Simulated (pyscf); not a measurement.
H₂N–CH₂–CH₂–AlH₂ (SMILES NC[CH2][AlH2]) → H₂N–AlH₂ (SMILES [NH2][AlH2]) + H₂C=CH₂ (SMILES C=C) (elimination; singlet surface; C–N, Al–C broken, Al–N formed). Structures and frequencies: ωB97X-D3(BJ)/def2-SVP in PySCF. Correlated levels are frozen-core, on RHF or UHF. ΔMP2 is the change of the MP2 total energy from the triple- to the quadruple-zeta basis. Energies in kJ/mol from the reactant's lowest minimum found.

```tsv
level	barrier	reaction energy
ωB97X-D3(BJ)/def2-TZVP	(withheld)	+64.4
PBE/def2-TZVP	73.3	+45.1
M06-2X/def2-TZVP	90.1	+47.8
HF/def2-TZVP	106.5	+6.2
CCSD/def2-TZVPP	101.4	+38.0
CCSD(T)/def2-TZVPP	93.7	+40.4
CCSD(T)/def2-TZVPP + ΔMP2(QZVPP)	(withheld)	(withheld)
```

Fill in the missing entries.


- ωB97X-D3(BJ)/def2-TZVP, barrier: 98.8
- CCSD(T)/def2-TZVPP + ΔMP2(QZVPP), barrier: 91.9
- CCSD(T)/def2-TZVPP + ΔMP2(QZVPP), reaction energy: +38.5

Of the functionals in the table, M06-2X is closest to CCSD(T)/def2-TZVPP + ΔMP2(QZVPP) in the barrier (1.8 kJ/mol apart) and PBE least close (18.7 kJ/mol); that level has limits of its own. On the product side the descent ends in a bound adduct (not fully relaxed), 37.4 kJ/mol under the separated species and 71.8 kJ/mol under the saddle at ωB97X-D3(BJ)/def2-TZVP. What is counted as formed (Al–N) is already present as a longer contact in the reactant adduct; forming that adduct is a step of its own. H₂N–CH₂–CH₂–AlH₂ is closed by a dative Al–N contact. H₂N–CH₂–CH₂–AlH₂ lies 149.8 kJ/mol over its isomer H₃C–Al(CH₃)–NH₂ (electronic energy, ωB97M-D3(BJ)/def2-TZVP). One saddle was located; it need not be the lowest between these sides. The CCSD(T) − MP2 part came from the unnamed code, without density fitting, on the same reference.
